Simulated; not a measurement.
in.yaml

```yaml
crystal:
  periodic: [false, false, false]
  atoms:
    - {symbol: B, position_ang: [0.000000, 0.093364, 0.866647]}
    - {symbol: C, position_ang: [0.000000, -0.133783, -0.645939]}
    - {symbol: H, position_ang: [0.000000, 0.592755, -1.598445]}
basis:
  gaussian: {orbitals: 6-31G}
correlation: {method: fic_mrcisd_q, electrons: valence, active_space: {window: {electrons: 6, orbitals: 2}}}
```

```sh
$ dft run in.yaml --threads 1 --pin off --events-out ev --progress --plain --max-ram 2393MiB
```

Task: What does the program do with this input?

Result: Stopped by an error. The input was made wrong on purpose (impossible active window), so the run isn't a sound calculation of what was asked.
```
285 factors; integrals over basis functions are off by at most 2.8e-4 eV
mean field evaluation 1: about -1707.2991 eV, gradient 2.0e1 eV
mean field evaluation 2: about -1707.3003 eV, gradient 2.0e1 eV
mean field evaluation 4: about -1709.2435 eV, gradient 3.1e0 eV
mean field evaluation 8: about -1709.5438 eV, gradient 8.5e-2 eV
mean field evaluation 16: about -1709.6736 eV, gradient 1.2e0 eV
mean field evaluation 32: about -1709.4673 eV, gradient 3.1e0 eV
mean field evaluation 64: about -1709.7488 eV, gradient 2.2e-1 eV
mean field -1709.74924140 eV, -62.8321257117 hartree, gradient 1.0e-6 eV, S^2 0.000000; 6 other end points of the search recorded, 0 dependent functions left out; unrestricted orbitals would lower it
reference -1709.74924140 eV, -62.8321257117 hartree; 6, 6 occupied and 14, 14 virtual orbitals, 285 factors
Error: 6 electrons in 2 orbitals form no window around the highest filled level of the reference
```

Cost: the calculation behind this (3 atoms in its input) lasted 0.15 s of wall time on one thread of Intel Xeon Platinum 8581C. The host was shared, so the time is rough. The program was a development build.
